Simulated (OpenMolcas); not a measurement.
# C2H6Si (SMILES C[Si]C): a chain of runs

We compute a series of 8 runs (UHF/6-311+G**, CASSCF(2,2)/6-311+G**, CASPT2(2,2)/6-311+G**, CASPT2[IPEA 0](2,2)/6-311+G**, SC-NEVPT2(2,2)/6-311+G**, PC-NEVPT2(2,2)/6-311+G**, MC-PDFT[tPBE](2,2)/6-311+G**, MC-PDFT[ftPBE](2,2)/6-311+G**) of C2H6Si. 

The results are computed with OpenMolcas 26.06.

## Step 1: Starting point

The species is C2H6Si (9 atoms), meant as a singlet with charge 0. SMILES: `C[Si]C`. The C3–H9 distance was set to 1.432 Å, away from the relaxed value.

Bond lengths: C1–Si2 1.896 Å, Si2–C3 1.896 Å, C1–H4 1.102 Å, C1–H5 1.091 Å, C1–H6 1.095 Å, C3–H7 1.095 Å, C3–H8 1.091 Å. Angles: C1–Si2–C3 97.8°, Si2–C1–H4 105.3°, Si2–C1–H5 113.7°, Si2–C1–H6 114.0°, Si2–C3–H7 113.9°, Si2–C3–H8 113.7°, H4–C1–H5 107.1°, H4–C1–H6 106.4°, H5–C1–H6 109.8°, H7–C3–H8 109.8°. A long bond or contact: C3–H9 1.432 Å.

## Step 2: The energy at UHF/6-311+G(d,p) (run 1)

step1.input reads:

```
* C2H6Si Hartree-Fock

&GATEWAY
  BasLib = $CurrDir
  Coord
  9
  angstrom
  C       -0.655451       0.845610      -1.033597
  Si       0.768749      -0.401390      -1.141097
  C        0.473849      -1.271090       0.517703
  H       -1.558751       0.278710      -1.310497
  H       -0.567751       1.673310      -1.739297
  H       -0.831551       1.235010      -0.025697
  H       -0.583651      -1.394690       0.772703
  H        0.989849      -2.228290       0.609003
  H        1.028800      -0.397000       1.507100
  Basis = 6-311pGss
  Group = NoSym

&SEWARD

&SCF
  UHF
  Scramble = 0.25
  PrOrbitals = 1
```

The basis set 6-311+G** is read from a file made from the Basis Set Exchange's data (not shown).

Command:

```bash
$ export MOLCAS_MEM=1860
$ pymolcas step1.input > step1.log
```

What it wrote:

```text
--- Start Module: gateway ---
[...]
--- Stop Module: gateway /rc=_RC_ALL_IS_WELL_ ---
--- Start Module: seward ---
[...]
      Basis functions          110
--- Stop Module: seward /rc=_RC_ALL_IS_WELL_ ---
[...]
--- Start Module: scf ---
[...]
       Convergence after  23 Iterations
[...]
::    Total SCF energy                               -368.1003991224
[...]
      Total spin, S                                     0.2413466285
[...]
      Dipole Moment (debye):
      Origin of the operator (angstrom)=    0.3067   -0.2960   -0.6601
                   X= -8.3989E-01               Y=  1.7128E-02               Z=  4.8569E-01           Total=  9.7036E-01
      Quadrupole Moment (debye*angstrom):
[...]
--- Stop Module: scf /rc=_RC_ALL_IS_WELL_ ---
[...]
```

It took 33 s on 1 thread of AMD EPYC 7R43 (Zen 3), shared host; peak memory 0.65 GiB.

## Step 3: A single-point energy at CASSCF(2,2)/6-311+G(d,p) (run 2)

step2.inp reads:

```
* C2H6Si CASSCF
>>> EXPORT MOLCAS_PRINT=2
&GATEWAY
BASLIB
$CurrDir
COORD
9
angstrom
C       -0.655451       0.845610      -1.033597
Si       0.768749      -0.401390      -1.141097
C        0.473849      -1.271090       0.517703
H       -1.558751       0.278710      -1.310497
H       -0.567751       1.673310      -1.739297
H       -0.831551       1.235010      -0.025697
H       -0.583651      -1.394690       0.772703
H        0.989849      -2.228290       0.609003
H        1.028800      -0.397000       1.507100
BASIS
6-311pGss
GROUP
NoSym
&SEWARD
&RASSCF
FILEORB
$CurrDir/step1.UnaOrb
SPIN
1
NACTEL
2 0 0
INACTIVE
15
RAS2
2
ORBLISTING
Few
```

The basis set 6-311+G** is read from a file made from the Basis Set Exchange's data (not shown).

Command:

```bash
$ export MOLCAS_MEM=1860
$ pymolcas step2.inp > step2.log
```

What it wrote:

```text
--- Start Module: gateway ---
[...]
--- Stop Module: gateway /rc=_RC_ALL_IS_WELL_ ---
--- Start Module: seward ---
[...]
      Basis functions          110
--- Stop Module: seward /rc=_RC_ALL_IS_WELL_ ---
[...]
--- Start Module: rasscf ---
[...]
      Number of active orbitals                  2
[...]
      Spin quantum number                      0.0
[...]
      Active orbitals                            2
[...]
      Number of CSFs                             3
[...]
      Number of root(s) required                 1
[...]
      Convergence after 13 iterations
[...]
      printout of CI-coefficients larger than  0.05 for root  1
      energy=    -368.117193
      conf/sym  11     Coeff  Weight
             1  20   0.98017 0.96073
             3  02  -0.19817 0.03927
      Natural orbitals and occupation numbers for root  1
      sym 1:   1.921456   0.078544
      ************************************************************************************************************************
      *                                                    Final results                                                     *
[...]
::    RASSCF root number  1 Total energy:   -368.11719271
[...]
      Total electronic charge=   32.000000
      Total            charge=   -0.000000
[...]
      Dipole Moment (debye):
      Origin of the operator (angstrom)=    0.3067   -0.2960   -0.6601
                   X= -8.0692E-01               Y= -1.4205E-03               Z=  4.5084E-01           Total=  9.2433E-01
      Quadrupole Moment (debye*angstrom):
[...]
--- Stop Module: rasscf /rc=_RC_ALL_IS_WELL_ ---
[...]
```

Wall time 29 s (1 thread of AMD EPYC 7R43 (Zen 3), shared host); peak memory 0.65 GiB.

## Step 4: The energy at CASPT2(2,2)/6-311+G(d,p) (run 3)

step3.inp reads:

```
>>> EXPORT MOLCAS_PRINT=2
&GATEWAY
BasLib=$CurrDir
Coord
9
angstrom
C       -0.655451       0.845610      -1.033597
Si       0.768749      -0.401390      -1.141097
C        0.473849      -1.271090       0.517703
H       -1.558751       0.278710      -1.310497
H       -0.567751       1.673310      -1.739297
H       -0.831551       1.235010      -0.025697
H       -0.583651      -1.394690       0.772703
H        0.989849      -2.228290       0.609003
H        1.028800      -0.397000       1.507100
Basis=6-311pGss
Group=NoSym
&SEWARD
&RASSCF
FileOrb=$CurrDir/step2.RasOrb
Spin=1
Nactel=2 0 0
Inactive=15
Ras2=2
OrbListing=Few
&CASPT2
IPEA=0.25
Imaginary=0.1
Frozen=7
```

The basis set 6-311+G** is read from a file made from the Basis Set Exchange's data (not shown).

Command:

```bash
$ export MOLCAS_MEM=1860
$ pymolcas step3.inp > step3.log
```

What it wrote:

```text
--- Start Module: gateway ---
[...]
--- Stop Module: gateway /rc=_RC_ALL_IS_WELL_ ---
[...]
      Basis functions          110
[...]
--- Start Module: rasscf ---
[...]
      Number of active orbitals                  2
[...]
      Spin quantum number                      0.0
[...]
      Active orbitals                            2
[...]
      Number of CSFs                             3
[...]
      Number of root(s) required                 1
[...]
      Convergence after  4 iterations
[...]
      printout of CI-coefficients larger than  0.05 for root  1
      energy=    -368.117193
      conf/sym  11     Coeff  Weight
             1  20   0.98017 0.96073
             3  02  -0.19817 0.03927
      Natural orbitals and occupation numbers for root  1
      sym 1:   1.921456   0.078544
      ************************************************************************************************************************
      *                                                    Final results                                                     *
[...]
::    RASSCF root number  1 Total energy:   -368.11719271
[...]
      Total electronic charge=   32.000000
      Total            charge=   -0.000000
[...]
      Dipole Moment (debye):
      Origin of the operator (angstrom)=    0.3067   -0.2960   -0.6601
                   X= -8.0689E-01               Y= -1.3921E-03               Z=  4.5086E-01           Total=  9.2431E-01
      Quadrupole Moment (debye*angstrom):
[...]
--- Stop Module: rasscf /rc=_RC_ALL_IS_WELL_ ---
[...]
--- Start Module: caspt2 ---
[...]
      E2 (Variational):          -0.3856007107
      Total energy:            -368.5027934252
[...]
      Reference weight:           0.87235
[...]
::    CASPT2 Root  1     Total energy:   -368.50279343
[...]
--- Stop Module: caspt2 /rc=_RC_ALL_IS_WELL_ ---
[...]
```

Wall time 22 s (1 thread of AMD EPYC 7R43 (Zen 3), shared host); peak memory 0.64 GiB.

Runs 4 to 7 aren't shown in full; the table further down has their settings and results.

## Step 5: A single-point energy at MC-PDFT[ftPBE](2,2)/6-311+G(d,p) (run 8)

step8.input reads:

```
&GATEWAY
BasLib=$CurrDir
Coord
9
angstrom
C       -0.655451       0.845610      -1.033597
Si       0.768749      -0.401390      -1.141097
C        0.473849      -1.271090       0.517703
H       -1.558751       0.278710      -1.310497
H       -0.567751       1.673310      -1.739297
H       -0.831551       1.235010      -0.025697
H       -0.583651      -1.394690       0.772703
H        0.989849      -2.228290       0.609003
H        1.028800      -0.397000       1.507100
Basis=6-311pGss
Group=NoSym
&SEWARD
&RASSCF
FileOrb=$CurrDir/step2.RasOrb
Spin=1
Nactel=2 0 0
Inactive=15
Ras2=2
OrbListing=Few
&MCPDFT
KSDFT=FT:PBE
```

The basis set 6-311+G** is read from a file made from the Basis Set Exchange's data (not shown).

Command:

```bash
$ export MOLCAS_MEM=1860
$ pymolcas step8.input > step8.log
```

What it wrote:

```text
--- Start Module: gateway ---
[...]
--- Stop Module: gateway /rc=_RC_ALL_IS_WELL_ ---
[...]
      Basis functions          110
[...]
--- Start Module: rasscf ---
[...]
      Number of active orbitals                  2
[...]
      Spin quantum number                      0.0
[...]
      Active orbitals                            2
[...]
      Number of CSFs                             3
[...]
      Number of root(s) required                 1
[...]
      Convergence after  4 iterations
[...]
      printout of CI-coefficients larger than  0.05 for root  1
      energy=    -368.117193
      conf/sym  11     Coeff  Weight
             1  20   0.98017 0.96073
             3  02  -0.19817 0.03927
      Natural orbitals and occupation numbers for root  1
      sym 1:   1.921456   0.078544
      ************************************************************************************************************************
      *                                                    Final results                                                     *
[...]
::    RASSCF root number  1 Total energy:   -368.11719271
[...]
      Total electronic charge=   32.000000
      Total            charge=   -0.000000
[...]
      Dipole Moment (debye):
      Origin of the operator (angstrom)=    0.3067   -0.2960   -0.6601
                   X= -8.0689E-01               Y= -1.3921E-03               Z=  4.5086E-01           Total=  9.2431E-01
      Quadrupole Moment (debye*angstrom):
[...]
--- Stop Module: rasscf /rc=_RC_ALL_IS_WELL_ ---
[...]
--- Start Module: mcpdft ---
[...]
::    MCPDFT root number  1 Total energy:   -369.07054621
--- Stop Module: mcpdft /rc=_RC_ALL_IS_WELL_ ---
[...]
```

It took 21 s on 1 thread of AMD EPYC 7R43 (Zen 3), shared host; peak memory 0.65 GiB.

## Step 6: Overview of the runs

| run | level | scramble | active rule | energy (Eh) | dipole moment (D) of the reference | wall time |
| --- | --- | --- | --- | --- | --- | --- |
| 1 | UHF/6-311+G** | 0.25 | – | -368.100399 | 0.97 | 33 s |
| 2 | CASSCF(2,2)/6-311+G** | – | uhf natural orbitals | -368.117193 | 0.92 | 29 s |
| 3 | CASPT2(2,2)/6-311+G** | – | uhf natural orbitals | -368.502793 | 0.92 | 22 s |
| 4 | CASPT2[IPEA 0](2,2)/6-311+G** | – | uhf natural orbitals | -368.503873 | 0.92 | 22 s |
| 5 | SC-NEVPT2(2,2)/6-311+G** | – | uhf natural orbitals | -368.498270 | 0.92 | 22 s |
| 6 | PC-NEVPT2(2,2)/6-311+G** | – | uhf natural orbitals | -368.498287 | 0.92 | 21 s |
| 7 | MC-PDFT[tPBE](2,2)/6-311+G** | – | uhf natural orbitals | -368.964807 | 0.92 | 21 s |
| 8 | MC-PDFT[ftPBE](2,2)/6-311+G** | – | uhf natural orbitals | -369.070546 | 0.92 | 21 s |

## Step 7: What came out

| quantity | value |
| --- | --- |
| run 8, MC-PDFT[ftPBE](2,2)/6-311+G**: total energy | -369.07055 Eh |
| run 8, MC-PDFT[ftPBE](2,2)/6-311+G**: dipole moment (CASSCF density) | 0.92 D |

**Reading.** Below the UHF energy at the same shape and in the same basis (6-311+G**): CASSCF(2,2) -16.8 mEh; CASPT2(2,2) -402.4 mEh; CASPT2[IPEA 0](2,2) -403.5 mEh; SC-NEVPT2(2,2) -397.9 mEh; PC-NEVPT2(2,2) -397.9 mEh. Active-space methods hold only the correlation inside their space unless a perturbation or CI step follows. Spin contamination of the reference: run 1 ⟨S²⟩ = 0.30. All runs together took 3.2 min, the longest 33 s.
